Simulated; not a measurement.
System: C$_{3}$H$_{8}$BS (charge 0, doublet). SMILES: [CH2]B(C)SC
Geometry: optimised at B3LYP-D3(BJ)/def2-TZVP.

Wanted: enthalpy of formation at 298 K, in kcal/mol. Terms: UHF or UKS for open shells; 6-311+G** with 5d, 6d on Na to Ar; dispersion terms only where a functional's name holds one; valence correlation only; spin-orbit terms left out; non-relativistic. Basis-set limits of correlation are two-point, X^-3; Hartree-Fock from the larger set. Ab initio and DFT rows: single points at B3LYP-D3(BJ) geometries, with unscaled harmonic terms from B3LYP/6-31G* at its own minima, enthalpies of formation by atomisation with measured atoms.

```tsv
species	coefficient	E at B3LYP/6-311+G**, Eh	E at wB97X-V/def2-TZVPD, Eh	H(298 K) - E, kcal/mol
[CH2]B(C)SC	+1	-542.24168	-542.12675	71.22
B atom	-1	-24.66247	-24.65384	-
C atom	-3	-37.85727	-37.84665	-
H atom	-8	-0.50216	-0.50049	-
S atom	-1	-398.13360	-398.04881	-
```

The atoms take no thermal term, since their enthalpies of formation at 0 K are used: the result is the sum of coefficient times E, plus the molecule's thermal term, plus number times (enthalpy of formation minus H(298) - H(0)) over the atoms. Measured values of the atoms (G2/97 table in ASE), kcal/mol:

```
atom  number  enthalpy of formation of the gas at 0 K  H(298) - H(0) of the element's standard state
----  ------  ---------------------------------------  ---------------------------------------------
B          1                                   136.20                                           0.29
C          3                                   169.98                                           0.25
H          8                                    51.63                                           1.01
S          1                                    65.66                                           1.05
```

Coupled cluster is a level with limits of its own, used here on species with T1 under 0.025 (0.045 for open shells) and stable references: CCSD(T)/CBS(cc-pV(T+d)Z,cc-pV(Q+d)Z). Value to compare with, CCSD(T)/CBS(cc-pV(T+d)Z,cc-pV(Q+d)Z): 11.1 kcal/mol. 1 Eh = 627.5095 kcal/mol.

Q: Compute it at each level from the table, and compare with CCSD(T)/CBS(cc-pV(T+d)Z,cc-pV(Q+d)Z).

A: 
- B3LYP/6-311+G**: the sum of coefficient times E is -1.85652 Eh, or -1164.98 kcal/mol; the thermal terms add 71.22; the atoms' measured terms add 1114.67. Result: 20.9 kcal/mol. Its difference against CCSD(T)/CBS(cc-pV(T+d)Z,cc-pV(Q+d)Z) is 9.8 kcal/mol.
- wB97X-V/def2-TZVPD: the sum of coefficient times E is -1.88023 Eh, or -1179.86 kcal/mol; the thermal terms add 71.22; the atoms' measured terms add 1114.67. Result: 6.0 kcal/mol. Its difference against CCSD(T)/CBS(cc-pV(T+d)Z,cc-pV(Q+d)Z) is -5.1 kcal/mol.
